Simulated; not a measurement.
Geometry optimisation, RKS PBE0-D4/cc-pVDZ.

input.yaml

```yaml
crystal:
  periodic: [false, false, false]
  atoms:
    - { symbol: C, position_ang: [-0.81982, 0.66144, 0.2142] }
    - { symbol: C, position_ang: [0.1496, -0.27287, -0.12253] }
    - { symbol: O, position_ang: [1.38625, -0.06355, 0.21833] }
    - { symbol: S, position_ang: [-0.3651, -1.66793, -0.98435] }
    - { symbol: H, position_ang: [-1.85616, 0.5225, -0.0522] }
    - { symbol: H, position_ang: [-0.53867, 1.55602, 0.75801] }
    - { symbol: H, position_ang: [2.04389, -0.73561, -0.03146] }
total_charge: 1
basis:
  gaussian: { orbitals: cc-pVDZ }
hamiltonian:
  xc: pbe0
  dispersion: d4
relax:
  f_tol: 0.015
  max_steps: 40
output:
  orbitals: {}
```

Run as:

```bash
$ dft run input.yaml --threads 1 --pin off --max-ram 2048MiB --backend cpu --events-out ev --progress --plain --runs-dir out
```

Task: Where does it end, and by what steps?

Result: It converged. Limits of this set-up: the dipole of an ion depends on the origin. After 16 steps the energy has fallen by 1.699 eV; H6 moved furthest, 1.06 Å. Joined: C1–S4.

| step | energy less start (eV) | largest force component (eV/Å) | accepted |
| --- | --- | --- | --- |
| 0 | 0.0000 | 2.611 | yes |
| 1 | -0.0771 | 1.517 | yes |
| 2 | -0.1103 | 0.238 | yes |
| 3 | -0.1116 | 0.082 | yes |
| 4 | -0.1122 | 0.041 | yes |
| 5 | -0.1269 | 0.440 | yes |
| 6 | -0.2023 | 1.626 | yes |
| 7 | -0.3336 | 1.857 | yes |
| 8 | -0.5439 | 1.734 | yes |
| 9 | -0.9331 | 1.858 | yes |
| 10 | -1.3610 | 1.460 | yes |
| 11 | -1.6032 | 1.075 | yes |
| 12 | -1.6575 | 0.576 | yes |
| 13 | -1.6929 | 0.281 | yes |
| 14 | -1.6918 | 0.518 | no |
| 15 | -1.6986 | 0.024 | yes |
| 16 | -1.6989 | 0.008 | yes |

```xyz
7
Properties=species:S:1:pos:R:3
C -0.885 0.459 0.160
C 0.368 -0.209 -0.068
O 1.591 0.097 -0.189
S -0.735 -1.436 -0.061
H -1.372 0.981 -0.674
H -1.140 0.784 1.176
H 2.173 -0.677 -0.344
```

Whether the end is a true minimum wasn't checked by a vibrational analysis.

The run took 110 s on 1 thread of Intel(R) Xeon(R) Platinum 8488C (Sapphire Rapids), on a shared host, peak memory 0.17 GiB.
